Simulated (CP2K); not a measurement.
# CH5BSi (SMILES B1C[SiH2]1): GFN1-xTB

What is the energy difference between two shapes of CH5BSi at GFN1-xTB? 

Program for the calculation: CP2K 2026.2.

3 further runs of the same task are left out: 3 set aside as unsound or not needed.

## (1) The system as given

CH5BSi has 8 atoms, charge 0, and is taken as a singlet. As SMILES, `B1C[SiH2]1`. The shape comes from a force field and isn't a relaxed structure.

Bond lengths: B1–C2 1.548 Å, B1–Si3 1.946 Å, C2–Si3 1.770 Å, B1–H4 1.177 Å, C2–H5 1.091 Å, C2–H6 1.125 Å, Si3–H7 1.457 Å, Si3–H8 1.504 Å. Some angles: B1–C2–Si3 71.5°, C2–B1–Si3 59.6°, B1–Si3–C2 49.0°, B1–C2–H5 114.2°, B1–C2–H6 114.0°, Si3–C2–H5 115.1°, Si3–C2–H6 116.1°, C2–B1–H4 146.8°, Si3–B1–H4 153.6°, B1–Si3–H7 109.0°.

## (2) Energy and gradient at GFN1-xTB

molecule.xyz

```xyz
8

B     -0.893700     0.206700    -0.563500
C      0.143700     0.788200     0.427900
Si     0.581000    -0.890400     0.076100
H     -1.845200     0.411600    -1.225100
H     -0.246700     0.964600     1.431400
H      0.810600     1.576300    -0.018300
H      0.048100    -1.963100     0.905700
H      1.494400    -1.151100    -1.090000
```

molecule.inp

```
&GLOBAL
   PROJECT_NAME molecule
   RUN_TYPE ENERGY_FORCE
   PRINT_LEVEL MEDIUM
&END GLOBAL

&FORCE_EVAL
   METHOD QUICKSTEP
   &DFT
      &QS
         METHOD XTB
         EPS_DEFAULT 1.0E-10
         &XTB
            GFN_TYPE 1
            CHECK_ATOMIC_CHARGES F
         &END XTB
      &END QS
      # isolated system
      &POISSON
         PERIODIC NONE
         POISSON_SOLVER ANALYTIC
      &END POISSON
      # SCF settings
      &SCF
         SCF_GUESS ATOMIC
         EPS_SCF 1.0E-07
         MAX_SCF 50
         &OT
            MINIMIZER DIIS
            PRECONDITIONER FULL_ALL
         &END OT
         &OUTER_SCF
            EPS_SCF 1.0E-07
            MAX_SCF 5
         &END OUTER_SCF
      &END SCF
      &PRINT
         &MOMENTS
            PERIODIC F
            REFERENCE COM
            MAX_MOMENT 1
         &END MOMENTS
         &MO_CUBES
            NLUMO 1
            NHOMO -1
            WRITE_CUBE F
         &END MO_CUBES
         &HIRSHFELD OFF
         &END HIRSHFELD
      &END PRINT
   &END DFT
   # atoms, cell and kinds
   &SUBSYS
      # box in angstrom
      &CELL
         ABC 13.3 13.5 12.7
         PERIODIC NONE
      &END CELL
      &TOPOLOGY
         COORD_FILE_NAME molecule.xyz
         COORD_FILE_FORMAT XYZ
         &CENTER_COORDINATES
         &END CENTER_COORDINATES
      &END TOPOLOGY
   &END SUBSYS
   # extra output
   &PRINT
      &FORCES ON
      &END FORCES
   &END PRINT
&END FORCE_EVAL
```

Launch:

```sh
$ OMP_NUM_THREADS=1 cp2k.psmp -i molecule.inp > molecule.out 2>&1
```

Standard output, shortened:

```text
CP2K| version string:                                       CP2K version 2026.2
[...]
 GLOBAL| Method name                                                        CP2K
[...]
 GLOBAL| Run type                                                   ENERGY_FORCE
[...]
                             - Atoms:                                          8
[...]
                             - Spherical basis functions:                     27
[...]
 Number of electrons:                                                         16
[...]
     1 OT DIIS     0.15E+00    0.0     0.02331364        -7.9272550038 -7.93E+00
[...]
    10 OT DIIS     0.15E+00    0.0     0.00000004        -7.9329198256 -7.54E-12
  *** SCF run converged in    10 steps ***
[...]
 TB_DIPOLE| Moment [Debye]         -0.00738091       0.34867298       0.23432504
 TB_DIPOLE| Derivative [a.u.]       0.00000000       0.00000000       0.00000000
[...]
 ENERGY| Total FORCE_EVAL ( QS ) energy [hartree]             -7.932919825564971
 FORCES| Atomic forces [hartree/bohr]
 FORCES|   Atom     x               y               z               |f|
 FORCES|      1 -1.48247158E-02 -4.27222522E-02 -2.78665522E-02   5.31178667E-02
 FORCES|      2  2.45384725E-02  7.47746595E-02  2.79657098E-02   8.35192628E-02
 FORCES|      3 -5.13039049E-03 -6.59814894E-02 -4.48296461E-02   7.99348173E-02
 FORCES|      4 -2.78061983E-03  1.65290518E-02  4.23879860E-03   1.72889796E-02
 FORCES|      5  3.20638457E-03  1.74386158E-02 -8.65203904E-04   1.77520365E-02
 FORCES|      6 -1.59345278E-02 -3.77853838E-04  1.83312648E-02   2.42917109E-02
 FORCES|      7  1.35412021E-02  1.30387525E-03  1.84695725E-03   1.37286378E-02
 FORCES|      8 -2.61580513E-03 -9.64606876E-04  2.11786718E-02   2.13613914E-02
 FORCES| Sum     8.06646416E-17  5.24753851E-17  5.55111512E-17
 FORCES| Total atomic force                                       1.11094277E-16
[...]
```

Wall time 0.42 s (1 thread of Arm Neoverse V1, shared host).

## (3) The distorted shape, same level

molecule.xyz

```xyz
8

B     -0.887175     0.243503    -0.585132
C      0.128910     0.771788     0.406921
Si     0.580425    -0.970426     0.072913
H     -1.772898     0.381563    -1.199547
H     -0.203229     0.845407     1.379012
H      0.803900     1.637047     0.062151
H      0.065008    -1.895592     0.979510
H      1.564407    -1.141275    -1.069258
```

gas.inp

```
&GLOBAL
   PROJECT_NAME gas
   RUN_TYPE ENERGY_FORCE
   PRINT_LEVEL MEDIUM
&END GLOBAL

&FORCE_EVAL
   METHOD Quickstep
   &DFT
      &QS
         METHOD XTB
         EPS_DEFAULT 1.0E-10
         &XTB
            GFN_TYPE 1
            CHECK_ATOMIC_CHARGES F
         &END XTB
      &END QS
      &POISSON
         PERIODIC NONE
         POISSON_SOLVER ANALYTIC
      &END POISSON
      &SCF
         SCF_GUESS ATOMIC
         EPS_SCF 1.0E-07
         MAX_SCF 50
         &OT
            MINIMIZER DIIS
            PRECONDITIONER FULL_ALL
         &END OT
         &OUTER_SCF
            EPS_SCF 1.0E-07
            MAX_SCF 5
         &END OUTER_SCF
      &END SCF
      &PRINT
         &MOMENTS
            PERIODIC F
            REFERENCE COM
            MAX_MOMENT 1
         &END MOMENTS
         &MO_CUBES
            NLUMO 1
            NHOMO -1
            WRITE_CUBE F
         &END MO_CUBES
         &HIRSHFELD OFF
         &END HIRSHFELD
      &END PRINT
   &END DFT
   &SUBSYS
      &CELL
         ABC 13.3 13.5 12.6
         PERIODIC NONE
      &END CELL
      &TOPOLOGY
         COORD_FILE_NAME molecule.xyz
         COORD_FILE_FORMAT XYZ
         &CENTER_COORDINATES
         &END CENTER_COORDINATES
      &END TOPOLOGY
   &END SUBSYS
   &PRINT
      &FORCES ON
      &END FORCES
   &END PRINT
&END FORCE_EVAL
```

Launch:

```sh
$ OMP_NUM_THREADS=1 cp2k.psmp gas.inp > gas.out
```

Standard output, shortened:

```text
CP2K| version string:                                       CP2K version 2026.2
[...]
 GLOBAL| Method name                                                        CP2K
[...]
 GLOBAL| Run type                                                   ENERGY_FORCE
[...]
                             - Atoms:                                          8
[...]
                             - Spherical basis functions:                     27
[...]
 Number of electrons:                                                         16
[...]
     1 OT DIIS     0.15E+00    0.0     0.02516931        -7.9167845405 -7.92E+00
[...]
    10 OT DIIS     0.15E+00    0.0     0.00000009        -7.9232854113 -2.18E-11
  *** SCF run converged in    10 steps ***
[...]
 TB_DIPOLE| Moment [Debye]         -0.21633230       0.22089593       0.22288419
 TB_DIPOLE| Derivative [a.u.]       0.00000000       0.00000000       0.00000000
[...]
 ENERGY| Total FORCE_EVAL ( QS ) energy [hartree]             -7.923285411328481
 FORCES| Atomic forces [hartree/bohr]
 FORCES|   Atom     x               y               z               |f|
 FORCES|      1  2.67608704E-02 -6.53947111E-02  3.32407538E-03   7.07365669E-02
 FORCES|      2  6.60323028E-02  6.05587540E-02 -1.38380510E-02   9.06593588E-02
 FORCES|      3 -1.06226658E-02 -6.39302909E-03 -6.10425615E-02   6.22888928E-02
 FORCES|      4 -4.26844466E-02  2.46130621E-02 -2.74751949E-02   5.64149904E-02
 FORCES|      5 -1.60442441E-02  1.98192694E-02  4.25132277E-02   4.95741439E-02
 FORCES|      6 -2.28776173E-02 -1.26446701E-02  1.78601700E-02   3.16584700E-02
 FORCES|      7  6.39133752E-03 -1.61312195E-02  1.53081992E-02   2.31388505E-02
 FORCES|      8 -6.95553691E-03 -4.42745569E-03  2.33501351E-02   2.47630908E-02
 FORCES| Sum    -1.81278603E-16  2.41126563E-16  4.51028104E-17
 FORCES| Total atomic force                                       3.05021663E-16
[...]
```

Wall time 0.42 s (1 thread of Arm Neoverse V1, shared host).

## (4) Results

At GFN1-xTB:

| quantity | value |
| --- | --- |
| first shape: total energy | -7.93292 Eh |
| first shape: dipole moment (from atomic charges alone) | 0.42 D |
| first shape: HOMO energy | -9.74 eV |
| first shape: dispersion energy | -5.24 kJ/mol |
| first shape: largest force on an atom | 4.295 eV/Å |
| distorted shape: total energy | -7.92329 Eh |
| distorted shape: dipole moment (from atomic charges alone) | 0.38 D |
| distorted shape: HOMO energy | -9.57 eV |
| distorted shape: dispersion energy | -5.26 kJ/mol |
| distorted shape: largest force on an atom | 4.662 eV/Å |
| energy change with the atoms displaced | 0.262 eV |

With the atoms displaced the energy rises by 0.26 eV (25.3 kJ/mol). The first shape isn't relaxed at this level, so the change isn't measured from a minimum. The largest force (first shape) is 4.29 eV/Å: the shape isn't a stationary point for this species at this level. The dipole (first shape) comes from point charges on the atoms alone, without atomic dipoles, so it is partial. The dipole (distorted shape) comes from point charges on the atoms alone, without atomic dipoles, so it is partial.
